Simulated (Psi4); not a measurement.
# AlNH3O (SMILES [NH2][Al][OH]) at U-wB97X-D/6-311++G(2d,2p) (sweep point 8), part 2 of 2

Psi4 1.11.

## Step 3: The singlet cation

The input, alh3no.dat:

```
memory 1600 mb

molecule mol {
  1 1
  N     -1.74591797     0.45391222    -1.43770364
  Al     1.12476499     1.13629232     0.13360364
  O      2.25652197    -1.16879561     2.08096641
  H     -2.71043418    -1.17843321    -1.24192801
  H     -2.63560103     1.62818803    -2.63956945
  H      3.79022369    -0.99229519     3.01751468
  units bohr
  symmetry c1
}

set {
  basis                6-311++G(2d,2p)
  puream               true
  scf_type             pk
  dft_radial_points    99
  dft_spherical_points 590
}

energy('wb97x-d')
print_variables()
```

Started as:

```bash
psi4 -i alh3no.dat -o alh3no.out -n 1
```

alh3no.out:

```text
Psi4 1.11 release

   => Loading Basis Set <=

    Name: 6-311++G(2D,2P)
    Role: ORBITAL
    Keyword: BASIS

   => WB97X-D: Empirical Dispersion <=

    Chai and Head-Gordon Dispersion Correction

        s6 =       1.000000

         ---------------------------------------------------------
                                   SCF
                              RKS Reference
                        1 Threads,   1525 MiB Core
         ---------------------------------------------------------

  ==> Geometry <==

    Molecular point group: c1
    Full point group: C1

    Geometry (in Bohr), charge = 1, multiplicity = 1:

       Center              X                  Y                   Z               Mass
    ------------   -----------------  -----------------  -----------------  -----------------
         N           -2.419626956401     0.157701880528    -1.702468689717    14.003074004430
         AL           0.451056003599     0.840081980528    -0.131161409717    26.981538530000
         O            1.582812983599    -1.465005949472     1.816201360283    15.994914619570
         H           -3.384143166401    -1.474643549472    -1.506693059717     1.007825032230
         H           -3.309310016401     1.331977690528    -2.904334499717     1.007825032230
         H            3.116514703599    -1.288505529472     2.752749630283     1.007825032230

  Running in c1 symmetry.

  Rotational constants: A =      1.20143  B =      0.21392  C =      0.18159 [cm^-1]
  Rotational constants: A =  36018.08456  B =   6413.10813  C =   5443.82225 [MHz]
  Nuclear repulsion =   93.731213377113235

  Charge       = 1
  Multiplicity = 1
  Electrons    = 30
  Nalpha       = 15
  Nbeta        = 15

  ==> Algorithm <==

  SCF Algorithm Type is PK.
  DIIS enabled.
  MOM disabled.
  Fractional occupation disabled.
  Guess Type is SAD.
  Energy threshold   = 1.00e-06
  Density threshold  = 1.00e-06
  Integral threshold = 1.00e-12

  ==> Primary Basis <==

  Basis Set: 6-311++G(2D,2P)
    Blend: 6-311++G(2D,2P)
    Number of shells: 55
    Number of basis functions: 119
    Number of Cartesian functions: 125
    Spherical Harmonics?: true
    Max angular momentum: 2

  ==> DFT Potential <==

   => LibXC <=

    Version 7.1.2

   => Composite Functional: WB97X-D <=

    wB97X-D Hyb-GGA Exchange-Correlation Functional

    Deriv               =              1
    GGA                 =           TRUE
    Meta                =          FALSE

    Exchange Hybrid     =           TRUE
    MP2 Hybrid          =          FALSE

   => Exchange-Correlation Functionals <=

    1.0000   wB97X-D range-separated functional

   => Exact (HF) Exchange <=

    0.7780            HF,LR [omega = 0.2000]
    0.2220               HF

   => LibXC Density Thresholds  <==

    XC_HYB_GGA_XC_WB97X_D:  1.00E-14

   => Molecular Quadrature <=

    Radial Scheme          =       TREUTLER
    Pruning Scheme         =           NONE
    Nuclear Scheme         =       TREUTLER

    Blocking Scheme        =         OCTREE
    BS radius alpha        =              1
    Pruning alpha          =              1
    Radial Points          =             99
    Spherical Points       =            590
    Total Points           =         338023
    Total Blocks           =           2513
    Max Points             =            256
    Max Functions          =            119
    Weights Tolerance      =       1.00E-15

  ==> Integral Setup <==

  Using in-core PK algorithm.
   Calculation information:
      Number of atoms:                   6
      Number of AO shells:              55
      Number of primitives:             90
      Number of atomic orbitals:       125
      Number of basis functions:       119

      Integral cutoff                 1.00e-12
      Number of threads:                 1

  Performing in-core PK
  Using 76480110 doubles for integral storage.
  We computed 1059555 shell quartets total.
  Whereas there are 1186570 unique shell quartets.

  Computing range-separated integrals for PK
  We computed 1059555 wK shell quartets total.
  Whereas there are 1186570 wK unique shell quartets.

  ==> DiskJK: Disk-Based J/K Matrices <==

    J tasked:                  Yes
    K tasked:                  Yes
    wK tasked:                 Yes
    Omega:               2.000E-01
    Memory [MiB]:             1029
    Schwarz Cutoff:          1E-12

  Cached 12.5% of DFT collocation blocks in 0.105 [GiB].

  Minimum eigenvalue in the overlap matrix is 6.3904864180E-04.
  Reciprocal condition number of the overlap matrix is 7.4503914532E-05.
    Using symmetric orthogonalization.

  ==> Pre-Iterations <==

  SCF Guess: Superposition of Atomic Densities via on-the-fly atomic UHF (no occupation information).

   -------------------------
    Irrep   Nso     Nmo
   -------------------------
     A        119     119
   -------------------------
    Total     119     119
   -------------------------

  ==> Iterations <==

                        Total Energy        Delta E     RMS |[F,P]|

   @RKS iter SAD:  -373.25935148754309   -3.73259e+02   0.00000e+00
   @RKS iter   1:  -373.53466275734706   -2.75311e-01   8.91053e-03 DIIS/ADIIS
   @RKS iter   2:  -373.20073415836879    3.33929e-01   1.15501e-02 DIIS/ADIIS
   @RKS iter   3:  -373.96604294736659   -7.65309e-01   1.17075e-03 DIIS/ADIIS
   @RKS iter   4:  -373.97162253406225   -5.57959e-03   6.51024e-04 DIIS/ADIIS
   @RKS iter   5:  -373.97387309788252   -2.25056e-03   1.14351e-04 DIIS/ADIIS
   @RKS iter   6:  -373.97395923669995   -8.61388e-05   3.86598e-05 DIIS
   @RKS iter   7:  -373.97397315177653   -1.39151e-05   6.51155e-06 DIIS
   @RKS iter   8:  -373.97397445724317   -1.30547e-06   2.05694e-06 DIIS
   @RKS iter   9:  -373.97397458509272   -1.27850e-07   5.97449e-07 DIIS
  Energy and wave function converged.

  ==> Post-Iterations <==

   Electrons on quadrature grid:
      Ntotal   =   30.0000001234 ; deviation = 1.234e-07

    Orbital Energies [Eh]
    ---------------------

    Doubly Occupied:

       1A    -56.482151     2A    -19.472793     3A    -14.624068
       4A     -4.551945     5A     -3.093231     6A     -3.092441
       7A     -3.085226     8A     -1.304504     9A     -1.137126
      10A     -0.819930    11A     -0.771458    12A     -0.721554
      13A     -0.664804    14A     -0.638804    15A     -0.558123

    Virtual:

      16A     -0.299213    17A     -0.158938    18A     -0.115558
      19A     -0.094492    20A     -0.080439    21A     -0.046425
      22A     -0.043170    23A     -0.042109    24A     -0.034728
      25A     -0.004115    26A      0.007725    27A      0.041636
      28A      0.050985    29A      0.058720    30A      0.077226
      31A      0.086905    32A      0.090786    33A      0.100536
      34A      0.106780    35A      0.121902    36A      0.134608
      37A      0.154677    38A      0.155335    39A      0.172657
      40A      0.185282    41A      0.221667    42A      0.240511
      43A      0.257814    44A      0.285457    45A      0.376908
      46A      0.445639    47A      0.452729    48A      0.484131
      49A      0.530535    50A      0.540177    51A      0.567000
      52A      0.620794    53A      0.626936    54A      0.631993
      55A      0.641934    56A      0.687710    57A      0.688836
      58A      0.754279    59A      0.832261    60A      0.875715
      61A      0.930798    62A      0.940813    63A      0.942414
      64A      1.041632    65A      1.047972    66A      1.088198
      67A      1.123626    68A      1.137542    69A      1.148871
      70A      1.207211    71A      1.258615    72A      1.317651
      73A      1.322528    74A      1.340946    75A      1.346564
      76A      1.472736    77A      1.508887    78A      1.631216
      79A      1.641526    80A      1.675247    81A      1.739260
      82A      1.882601    83A      2.149342    84A      2.278264
      85A      2.601177    86A      2.618434    87A      2.790712
      88A      3.505418    89A      3.575700    90A      3.650024
      91A      3.651646    92A      3.768981    93A      3.797839
      94A      3.823612    95A      3.957475    96A      3.994677
      97A      4.056784    98A      4.189456    99A      4.448771
     100A      4.820433   101A      4.827283   102A      4.845570
     103A      4.911227   104A      4.987636   105A      5.174485
     106A      5.412804   107A      5.731256   108A      5.814821
     109A      6.663308   110A      6.748152   111A      6.763704
     112A      7.035738   113A      7.294802   114A      7.804981
     115A      7.977707   116A      8.223660   117A     35.531740
     118A     49.853925   119A    120.258361

    Final Occupation by Irrep:
              A
    DOCC [    15 ]
    NA   [    15 ]
    NB   [    15 ]

  @RKS Final Energy:  -373.97397458509272

   => Energetics <=

    Nuclear Repulsion Energy =             93.7312133771132352
    One-Electron Energy =                -696.2693716165887281
    Two-Electron Energy =                 253.5435311623567145
    DFT Exchange-Correlation Energy =     -24.9785169097859843
    Empirical Dispersion Energy =          -0.0008305981879761
    VV10 Nonlocal Energy =                  0.0000000000000000
    Total Energy =                       -373.9739745850927193

Computation Completed

Properties will be evaluated at   0.000000,   0.000000,   0.000000 [a0]

Properties computed using the SCF density matrix

 Multipole Moments:

 ------------------------------------------------------------------------------------
     Multipole            Electronic (a.u.)      Nuclear  (a.u.)        Total (a.u.)
 ------------------------------------------------------------------------------------

 L = 1.  Multiply by 2.5417464519 to convert [e a0] to [Debye]
 Dipole X            :          2.7641789           -1.9880953            0.7760836
 Dipole Y            :          2.8267585           -1.1262401            1.7005184
 Dipole Z            :          0.3937807           -0.7510462           -0.3572655
 Magnitude           :                                                    1.9030784

 ------------------------------------------------------------------------------------

	total time  =         19 seconds =       0.32 minutes

  Variable Map:
  ----------------------------------------------------------------------------
  "CURRENT ENERGY"                       =>    -373.973974585093
  "CURRENT REFERENCE ENERGY"             =>    -373.973974585093
  "DD SOLVATION ENERGY"                  =>       0.000000000000
  "DFT FUNCTIONAL TOTAL ENERGY"          =>    -373.973143986905
  "DFT TOTAL ENERGY"                     =>    -373.973974585093
  "DFT VV10 ENERGY"                      =>       0.000000000000
  "DFT XC ENERGY"                        =>     -24.978516909786
  "DISPERSION CORRECTION ENERGY"         =>      -0.000830598188
  "GRID ELECTRONS ALPHA"                 =>      15.000000061677
  "GRID ELECTRONS BETA"                  =>      15.000000061677
  "GRID ELECTRONS TOTAL"                 =>      30.000000123354
  "NUCLEAR REPULSION ENERGY"             =>      93.731213377113
  "ONE-ELECTRON ENERGY"                  =>    -696.269371616589
  "PCM POLARIZATION ENERGY"              =>       0.000000000000
  "PE ENERGY"                            =>       0.000000000000
  "SCF ITERATION ENERGY"                 =>    -373.973974585093
  "SCF ITERATIONS"                       =>       9.000000000000
  "SCF TOTAL ENERGY"                     =>    -373.973974585093
  "TWO-ELECTRON ENERGY"                  =>     253.543531162357
  "WB97X-D DISPERSION CORRECTION ENERGY" =>      -0.000830598188
  "XC GRID RADIAL POINTS"                =>      99.000000000000
  "XC GRID SPHERICAL POINTS"             =>     590.000000000000
  "XC GRID TOTAL POINTS"                 =>  338023.000000000000

  Array Variable Map:
  ----------------------------------------------------------------------------
  "CURRENT DIPOLE"                       =>       0.776083644764 ... -0.357265543431 1 by 3
  "SCF DIPOLE"                           =>       0.776083644764 ... -0.357265543431 1 by 3
  "SCF TOTAL ENERGIES"                   =>    -373.259351487543 ... -373.973974585093 1 by 10

    Psi4 run time: 0:00:19.49
```

Run time: 21 s. Hardware: 1 thread of Intel Xeon Platinum 8488C (Sapphire Rapids), shared host; peak memory 0.9 GiB.

## Step 4: What came out

This closing draws on all 2 parts.

At U-wB97X-D/6-311++G(2d,2p) (sweep point 8):

```
                                          quantity          value
                      doublet AlNH3O: total energy  -374.26698 Eh
                     doublet AlNH3O: dipole moment         0.91 D
doublet AlNH3O: HOMO energy (highest over α and β)       -7.48 eV
 doublet AlNH3O: LUMO energy (lowest over α and β)       -1.12 eV
                 doublet AlNH3O: dispersion energy   -2.18 kJ/mol
                              doublet AlNH3O: ⟨S²⟩          0.751
                      singlet cation: total energy  -373.97397 Eh
                       singlet cation: HOMO energy      -15.19 eV
                       singlet cation: LUMO energy       -8.14 eV
                     singlet cation: HOMO–LUMO gap        7.05 eV
                 singlet cation: dispersion energy   -2.18 kJ/mol
vertical ionisation energy (to the singlet cation)       7.973 eV
```

**Reading.** Removing an electron at fixed nuclei costs 7.97 eV (184 kcal/mol). 
